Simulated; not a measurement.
Geometry (Å), basis def2-TZVPD:
```xyz
8

O      0.00797     0.03127     1.17114
C      0.01595     1.23699     0.39862
C     -0.00912    -1.05943     0.35440
C      0.00238     0.77005    -0.90890
C     -0.01335    -0.66592    -0.94516
H     -0.01658    -2.03381     0.82241
H      0.00367     1.41507    -1.77895
H     -0.02604    -1.32163    -1.80631
```

Output of a run of the program:

```
WARN dft: RAYON_NUM_THREADS=4 ignored (pool sized by the plan → 4); use --threads N
Functional definition: B97M-V
integrals: 0.12 GiB planned
1033 factors; their error is unknown
mean field: 1.15 GiB planned
mean field evaluation 1: about -6238.2890 eV, gradient 4.7e1 eV
mean field evaluation 2: about -6200.3402 eV, gradient 1.1e2 eV
mean field evaluation 4: about -6243.6176 eV, gradient 1.2e1 eV
mean field evaluation 8: about -6243.9683 eV, gradient 2.2e-1 eV
mean field evaluation 16: about -6243.9323 eV, gradient 1.1e-2 eV
mean field -6243.93231395 eV, -229.4602802483 hartree, gradient 8.3e-5 eV, S^2 0.000000; 0 other end points of the search recorded, 0 dependent functions left out
the calculation of the forces begins
reference -6243.93238324 eV, -229.4602827948 hartree; 18, 18 occupied and 197, 197 virtual orbitals, 1033 factors
Total energy: -6243.93238324 eV, -229.4602827948 hartree
Atom 0 at     0.007974     0.031274     1.171140 Å, force    -0.001626    -0.050958    -0.164997 eV/Å
Atom 1 at     0.015946     1.236993     0.398616 Å, force    -0.003465    -0.247504    -0.121829 eV/Å
Atom 2 at    -0.009120    -1.059427     0.354403 Å, force     0.001251     0.161751    -0.075731 eV/Å
Atom 3 at     0.002382     0.770051    -0.908903 Å, force    -0.001226    -0.165827     0.086422 eV/Å
Atom 4 at    -0.013349    -0.665922    -0.945161 Å, force     0.002902     0.201075     0.112247 eV/Å
Atom 5 at    -0.016582    -2.033805     0.822409 Å, force     0.001089     0.116704    -0.026183 eV/Å
Atom 6 at     0.003668     1.415069    -1.778948 Å, force    -0.000082    -0.065749     0.096156 eV/Å
Atom 7 at    -0.026039    -1.321626    -1.806310 Å, force     0.001157     0.050508     0.093915 eV/Å
Dipole moment:    -0.012375    -0.911070    -0.390175 e Å
```

Problem. Write an input that produces this run.

Solution. This is not unique; one that fits is 
Input:
```yaml
crystal:
  periodic: [false, false, false]
  atoms:
    - {symbol: O, position_ang: [0.00797430, 0.03127390, 1.17113953]}
    - {symbol: C, position_ang: [0.01594649, 1.23699325, 0.39861600]}
    - {symbol: C, position_ang: [-0.00912020, -1.05942675, 0.35440347]}
    - {symbol: C, position_ang: [0.00238201, 0.77005062, -0.90890318]}
    - {symbol: C, position_ang: [-0.01334858, -0.66592199, -0.94516083]}
    - {symbol: H, position_ang: [-0.01658194, -2.03380540, 0.82240935]}
    - {symbol: H, position_ang: [0.00366830, 1.41506903, -1.77894846]}
    - {symbol: H, position_ang: [-0.02603907, -1.32162564, -1.80630991]}
basis:
  gaussian:
    orbitals: def2-TZVPD
hamiltonian:
  xc: {name: B97M-V}
total_charge: -1
output: {forces: true}
```
